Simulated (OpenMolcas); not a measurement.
# [BH3]− (SMILES [BH3-]): a chain of runs

Aim: a series of 9 runs (ROHF/3-21G, CASSCF(7,7)/3-21G, CASPT2(7,7)/3-21G, CASPT2[IPEA 0](7,7)/3-21G, SC-NEVPT2(7,7)/3-21G, PC-NEVPT2(7,7)/3-21G, MC-PDFT[tPBE](7,7)/3-21G, MRCI(7,7)/3-21G, and more) of [BH3]−. 

The calculation is run with OpenMolcas 26.06.

**1. The structure to begin with**

[BH3]− has 4 atoms, charge -1, and is taken as a doublet. As SMILES, `[BH3-]`. The B1–H3 distance was set to 2.507 Å, away from the relaxed value. At this shape a bond of the SMILES string is far longer than usual.

Bond lengths: B1–H2 1.254 Å, B1–H4 1.254 Å. Angles: H2–B1–H4 111.5°.

**2. The energy at ROHF/3-21G (run 1)**

mol.xyz reads:

```xyz
4

B      0.580105     1.086458    -0.586002
H      1.346755     1.576348     0.276288
H     -0.279230    -1.161080     0.118390
H     -0.358595     1.869648    -0.865282
```

step1.input reads:

```
&gateway
 baslib=$CurrDir
 coord=mol.xyz
 basis=3-21G
 group=NoSym

&seward

&scf
 uhf
 charge=-1
 spin=2
 prorbitals=1 1

&rasscf
 fileorb=$Project.UnaOrb
 spin=2
 nactel=1 0 0
 inactive=4
 ras2=1
 outorbitals=Canonical
 orblisting=Nothing
```

The basis set 3-21G is read from a file made from the Basis Set Exchange's data (not shown).

Run with:

```console
export MOLCAS_MEM=1860
pymolcas step1.input > step1.log
```

What it wrote:

```text
--- Start Module: gateway ---
[...]
--- Stop Module: gateway /rc=_RC_ALL_IS_WELL_ ---
[...]
      Basis functions           15
[...]
--- Start Module: scf ---
[...]
       Convergence after  21 Iterations
[...]
::    Total SCF energy                                -26.0707841099
[...]
      Total spin, S                                     0.5050361022
[...]
--- Stop Module: scf /rc=_RC_ALL_IS_WELL_ ---
--- Start Module: rasscf ---
[...]
      Number of active orbitals                  1
[...]
      Spin quantum number                      0.5
[...]
      Active orbitals                            1
[...]
      Number of CSFs                             1
[...]
      Number of root(s) required                 1
[...]
      Convergence after 12 iterations
[...]
      printout of CI-coefficients larger than  0.05 for root  1
      energy=     -26.070199
      conf/sym  1     Coeff  Weight
             1  u   1.00000 1.00000
      Natural orbitals and occupation numbers for root  1
      sym 1:   1.000000
      ************************************************************************************************************************
      *                                                    Final results                                                     *
[...]
::    RASSCF root number  1 Total energy:    -26.07019925
[...]
      Total electronic charge=    9.000000
      Total            charge=   -1.000000
[...]
      Dipole Moment (debye):
      Origin of the operator (angstrom)=    0.5060    1.0165   -0.4935
                   X=  1.6753E+00               Y=  4.9357E+00               Z= -1.2288E+00           Total=  5.3551E+00
      Center of Charge (angstrom)
[...]
--- Stop Module: rasscf /rc=_RC_ALL_IS_WELL_ ---
[...]
```

It took 2.6 s on 1 thread of Arm Neoverse V1, shared host; peak memory 0.37 GiB.

**3. The energy at CASSCF(7,7)/3-21G (run 2)**

mol.xyz is that of step 2.

step2.inp reads:

```
* BH3 CASSCF
>>> EXPORT MOLCAS_PRINT=2

&GATEWAY
 BasLib=$CurrDir
 Coord=mol.xyz
 Basis=3-21G
 Group=NoSym

&SEWARD

&RASSCF
 FileOrb=$CurrDir/step1.RasOrb
 Spin=2
 Nactel=7 0 0
 Inactive=1
 Ras2=7
 OrbListing=Nothing
```

The basis set 3-21G is read from a file made from the Basis Set Exchange's data (not shown).

Run with:

```console
export MOLCAS_MEM=1860
pymolcas step2.inp > step2.log
```

What it wrote:

```text
--- Start Module: gateway ---
[...]
--- Stop Module: gateway /rc=_RC_ALL_IS_WELL_ ---
--- Start Module: seward ---
[...]
      Basis functions           15
--- Stop Module: seward /rc=_RC_ALL_IS_WELL_ ---
--- Start Module: rasscf ---
[...]
      Number of active orbitals                  7
[...]
      Spin quantum number                      0.5
[...]
      Active orbitals                            7
[...]
      Number of CSFs                           784
[...]
      Number of root(s) required                 1
[...]
      Convergence after 13 iterations
[...]
      printout of CI-coefficients larger than  0.05 for root  1
      energy=     -26.135752
      conf/sym  1111111     Coeff  Weight
             1  222u000  -0.94481 0.89266
             8  22udu00  -0.08119 0.00659
            17  2202u00  -0.08057 0.00649
            53  22u0200   0.05905 0.00349
            80  220u200  -0.25081 0.06291
           110  202u020  -0.06096 0.00372
[...]
      Natural orbitals and occupation numbers for root  1
      sym 1:   1.980824   1.973842   1.842776   1.003087   0.156319   0.021242   0.021910
      ************************************************************************************************************************
      *                                                    Final results                                                     *
[...]
::    RASSCF root number  1 Total energy:    -26.13575227
[...]
      Total electronic charge=    9.000000
      Total            charge=   -1.000000
[...]
      Dipole Moment (debye):
      Origin of the operator (angstrom)=    0.5060    1.0165   -0.4935
                   X=  8.1047E-01               Y=  2.5909E+00               Z= -5.4143E-01           Total=  2.7682E+00
      Center of Charge (angstrom)
[...]
--- Stop Module: rasscf /rc=_RC_ALL_IS_WELL_ ---
[...]
```

Wall time 2.1 s (1 thread of Arm Neoverse V1, shared host); peak memory 0.37 GiB.

Runs 3 to 8 aren't shown in full; the table further down has their settings and results.

**4. The energy at MRACPF(7,7)/3-21G (run 9)**

mol.xyz is that of step 3.

step9.inp reads:

```
&GATEWAY
 BASLIB
 $CurrDir
 COORD
 mol.xyz
 BASIS
 3-21G
 GROUP
 NoSym

&SEWARD

&RASSCF
 FILEORB
 $CurrDir/step2.RasOrb
 SPIN
 2
 NACTEL
 7 0 0
 INACTIVE
 1
 RAS2
 7
 ORBLISTING
 Nothing

&MOTRA
 LUMORB
 FROZEN
 1

&GUGA
 ELECTRONS
 7
 SPIN
 2
 INACTIVE
 0
 ACTIVE
 7
 CIALL
 1

&MRCI
 ACPF
```

The basis set 3-21G is read from a file made from the Basis Set Exchange's data (not shown).

Run with:

```console
export MOLCAS_MEM=1860
pymolcas step9.inp > step9.log
```

What it wrote:

```text
--- Start Module: gateway ---
[...]
--- Stop Module: gateway /rc=_RC_ALL_IS_WELL_ ---
[...]
      Basis functions           15
[...]
      Number of active orbitals                  7
[...]
      Spin quantum number                      0.5
[...]
      Active orbitals                            7
[...]
      Number of CSFs                           784
[...]
      Number of root(s) required                 1
[...]
      Convergence after  7 iterations
[...]
      printout of CI-coefficients larger than  0.05 for root  1
      energy=     -26.135752
      conf/sym  1111111     Coeff  Weight
             1  222u000   0.94480 0.89266
             8  22udu00   0.08118 0.00659
            17  2202u00   0.08058 0.00649
            53  22u0200  -0.05906 0.00349
            80  220u200   0.25082 0.06291
           110  202u020   0.06095 0.00372
[...]
      Natural orbitals and occupation numbers for root  1
      sym 1:   1.980827   1.973845   1.842766   1.003087   0.156329   0.021239   0.021907
      ************************************************************************************************************************
      *                                                    Final results                                                     *
[...]
::    RASSCF root number  1 Total energy:    -26.13575227
[...]
      Dipole Moment (debye):
      Origin of the operator (angstrom)=    0.5060    1.0165   -0.4935
                   X=  8.1041E-01               Y=  2.5907E+00               Z= -5.4140E-01           Total=  2.7680E+00
      Center of Charge (angstrom)
[...]
      *** WARNING: Default frozen orbitals is overwritten by user input.
      *** Default values:   1
[...]
--- Start Module: guga ---
[...]
--- Stop Module: guga /rc=_RC_ALL_IS_WELL_ ---
--- Start Module: mrci ---
[...]
       USE THE DEFAULT ACPF G-VALUE GFAC=  0.28571428571428570
[...]
      Total electronic charge=    9.000000
      Total            charge=   -1.000000
[...]
  ACPF State   1     Total energy:    -26.16541421
[...]
--- Stop Module: mrci /rc=_RC_ALL_IS_WELL_ ---
[...]
```

Wall time 6.6 s (1 thread of Arm Neoverse V1, shared host); peak memory 0.37 GiB.

**5. All runs side by side**

```
run                      level   active rule  inactive  energy (Eh)  wall time
  1                 ROHF/3-21G             –         –   -26.070199      2.6 s
  2          CASSCF(7,7)/3-21G  full valence         1   -26.135752      2.1 s
  3          CASPT2(7,7)/3-21G  full valence         1   -26.158981      2.1 s
  4  CASPT2[IPEA 0](7,7)/3-21G  full valence         1   -26.159939      2.1 s
  5       SC-NEVPT2(7,7)/3-21G  full valence         1   -26.157101      2.3 s
  6       PC-NEVPT2(7,7)/3-21G  full valence         1   -26.157600      2.3 s
  7   MC-PDFT[tPBE](7,7)/3-21G  full valence         1   -26.259863      2.3 s
  8            MRCI(7,7)/3-21G  full valence         1   -26.165035      6.3 s
  9          MRACPF(7,7)/3-21G  full valence         1   -26.165414      6.6 s
```

**6. Results**

| quantity | value |
| --- | --- |
| run 9, MRACPF(7,7)/3-21G: total energy | -26.16541 Eh |

What this shows: Below the ROHF energy at the same shape and in the same basis (3-21G): CASSCF(7,7) -65.6 mEh; CASPT2(7,7) -88.8 mEh; CASPT2[IPEA 0](7,7) -89.7 mEh; SC-NEVPT2(7,7) -86.9 mEh; PC-NEVPT2(7,7) -87.4 mEh; MRCI(7,7) -94.8 mEh. Active-space methods hold only the correlation inside their space unless a perturbation or CI step follows. All runs together took 29 s, the longest 6.6 s.
